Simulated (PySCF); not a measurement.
# CHClF2 (difluorochloromethane): levels of theory compared

Wanted: a comparison of 6 runs (HF/3-21G, B3LYP/6-31G*, r2SCAN/6-311+G**, wB97M-V/6-311+G**, SCS-MP2/6-311+G**, CCSD(T)/6-311+G**) of CHClF2 (difluorochloromethane). Input form: a Python script.

The results are computed with PySCF 2.14.0.

2 further runs of the same task are left out: 2 set aside as unsound or not needed. Runs told in other sessions of the task aren't counted.

## 1. The molecule

The species is CHClF2 (5 atoms), meant as a singlet with charge 0. As SMILES, `FC(F)Cl`. The shape is that of a PBE0-D4/def2-TZVP optimisation.

Bond lengths: F1–C2 1.334 Å, C2–F3 1.334 Å, C2–Cl4 1.763 Å, C2–H5 1.090 Å. Angles: F1–C2–F3 108.3°, F1–C2–Cl4 109.7°, F3–C2–Cl4 109.7°, F1–C2–H5 110.0°, F3–C2–H5 110.0°, Cl4–C2–H5 109.0°.

## 2. The energy at HF/3-21G (run 1)

Contents of job.py:

```python
# FC(F)Cl
from pyscf import gto

system = gto.M(
    atom=[
    ('F', (0.038900, -0.568100, 1.222300)),
    ('C', (0.109400, 0.023600, 0.028300)),
    ('F', (0.844200, -0.745900, -0.776900)),
    ('Cl', (-1.511000, 0.208900, -0.640800)),
    ('H', (0.568600, 1.007800, 0.125800)),
],
    max_memory=1860,
    charge=0,
    basis='3-21g',
    verbose=3,
)

mf = system.RHF()
mf.conv_tol = 1e-10
mf.kernel()
if not mf.converged:
    mf = mf.newton().run(mf.mo_coeff, mf.mo_occ)

energy = mf.e_tot
print('E(%s) = %.9f' % ('HF', energy))
```

Command:

```sh
$ OMP_NUM_THREADS=1 python job.py
```

The log of the run:

```text
converged SCF energy = -693.310614216809
E(HF) = -693.310614217
```

Run time: 0.64 s. Hardware: 1 thread of Arm Neoverse V2, shared host; peak memory 0.12 GiB.

## 3. The energy at B3LYP/6-31G(d) (spherical functions) (run 2)

Contents of calc.py:

```python
from pyscf import gto, dft

mol = gto.M(
    atom='''
F    0.038900  -0.568100   1.222300
C    0.109400   0.023600   0.028300
F    0.844200  -0.745900  -0.776900
Cl  -1.511000   0.208900  -0.640800
H    0.568600   1.007800   0.125800
''',
    max_memory=1860,
    verbose=4,
    basis='6-31g*',
    charge=0,
)

ks = dft.RKS(mol, xc='b3lyp')
ks.conv_tol = 1e-10
ks.grids.level = 5
ks.kernel()
if not ks.converged:
    ks = ks.newton().run(ks.mo_coeff, ks.mo_occ)

e_tot = ks.e_tot
print(f'total energy: {e_tot:.8f} hartree')
```

Command:

```sh
$ OMP_NUM_THREADS=1 python calc.py
```

The log of the run:

```text
PySCF version 2.14.0

[... 71 lines left out ...]
converged SCF energy = -698.565328880913
total energy: -698.56532888 hartree
```

Wall time 7.5 s (1 thread of Arm Neoverse V2, shared host); peak memory 0.33 GiB.

Runs 3 to 4 aren't shown in full; the table further down has their settings and results.

## 4. A single-point energy at SCS-MP2/6-311+G(d,p) (run 5)

job.py, as its differences from that of step 2:

```diff
@@ -1,3 +1,3 @@
 # FC(F)Cl
-from pyscf import gto
+from pyscf import gto, scf, mp
 
@@ -11,9 +11,9 @@
 ],
+    verbose=3,
     max_memory=1860,
     charge=0,
-    basis='3-21g',
-    verbose=3,
+    basis='6-311+g**',
 )
 
-mf = system.RHF()
+mf = scf.RHF(system)
 mf.conv_tol = 1e-10
@@ -23,3 +23,4 @@
 
-energy = mf.e_tot
-print('E(%s) = %.9f' % ('HF', energy))
+pt = mp.MP2(mf, frozen=8).run()
+e_tot = mf.e_tot + 1.2 * pt.e_corr_os + pt.e_corr_ss / 3
+print('Final energy', e_tot)
```

Command:

```sh
$ OMP_NUM_THREADS=1 python job.py
```

The log of the run:

```text
converged SCF energy = -696.897298865606
E(RMP2) = -697.591657468048  E_corr = -0.694358602442075
E(SCS-RMP2) = -697.568395984516  E_corr = -0.67109711891012
Final energy -697.5683959845162
```

It took 2.3 s on 1 thread of Arm Neoverse V2, shared host; peak memory 0.27 GiB.

## 5. The energy at CCSD(T)/6-311+G(d,p) (run 6)

Contents of mol.xyz:

```xyz
5
CHClF2
F      0.038900    -0.568100     1.222300
C      0.109400     0.023600     0.028300
F      0.844200    -0.745900    -0.776900
Cl    -1.511000     0.208900    -0.640800
H      0.568600     1.007800     0.125800
```

Contents of run.py:

```python
# FC(F)Cl
from pyscf import gto, cc

system = gto.Mole()
system.atom = 'mol.xyz'
system.max_memory = 1860
system.verbose = 4
system.spin = 0
system.basis = '6-311+g**'
system.build()

mf = system.RHF()
mf.conv_tol = 1e-10
mf.kernel()
if not mf.converged:
    mf = mf.newton().run(mf.mo_coeff, mf.mo_occ)

mycc = cc.CCSD(mf, frozen=8)
mycc.kernel()
e_t = mycc.ccsd_t()
etot = mycc.e_tot + e_t
print('E(%s) = %.9f' % ('CCSD(T)', etot))
```

Command:

```sh
$ OMP_NUM_THREADS=1 python run.py
```

The log of the run:

```text
PySCF version 2.14.0

[... 61 lines left out ...]
converged SCF energy = -696.897298865606
[... 12 lines left out ...]
Init t2, MP2 energy = -697.591657458591  E_corr(MP2) -0.694358592985185
[... 12 lines left out ...]
CCSD converged
[... 2 lines left out ...]
E(CCSD(T)) = -697.629995412
```

It took 62 s on 1 thread of Arm Neoverse V2, shared host; peak memory 0.68 GiB.

## 6. Overview of the runs

```tsv
run	level	integration grid	nlc grid	energy (Eh)	dipole moment (D) of the reference	HOMO energy (eV)	LUMO energy (eV)	wall time
1	HF/3-21G	–	–	-693.310614	1.99	-13.32	4.92	0.64 s
2	B3LYP/6-31G* (spherical functions)	5	–	-698.565329	1.40	-9.12	0.46	7.5 s
3	r2SCAN/6-311+G**	5	–	-698.540063	1.50	-8.58	-0.57	29 s
4	wB97M-V/6-311+G**	5	1	-698.590402	1.56	-12.06	1.04	64 s
5	SCS-MP2/6-311+G**	–	–	-697.568396	1.76	-13.24	1.86	2.3 s
6	CCSD(T)/6-311+G**	–	–	-697.629995	1.76	-13.24	1.86	62 s
```

## 7. What came out

```
                                          quantity          value
                               run 6: total energy  -697.63000 Eh
       run 6: dipole moment (Hartree–Fock density)         1.76 D
        run 6: HOMO energy (Hartree–Fock orbitals)      -13.24 eV
        run 6: LUMO energy (Hartree–Fock orbitals)        1.86 eV
      run 6: HOMO–LUMO gap (Hartree–Fock orbitals)       15.10 eV
run 6: correlation energy (8 core orbitals frozen)     -732.7 mEh
                             run 6: (T) correction     -20.12 mEh
                              run 6: T1 diagnostic          0.012
```

Over runs 1, 2, 3, 4 the dipole moment (its size) runs from 1.40 D (B3LYP/6-31G*) to 1.99 D (HF/3-21G). The two ends differ in method and basis. Over runs 1, 2, 3, 4 the HOMO–LUMO gap runs from 8.01 eV (r2SCAN/6-311+G**) to 18.23 eV (HF/3-21G). Totals of different functionals can't be ranked against each other. All runs together took 2.8 min, the longest 64 s.
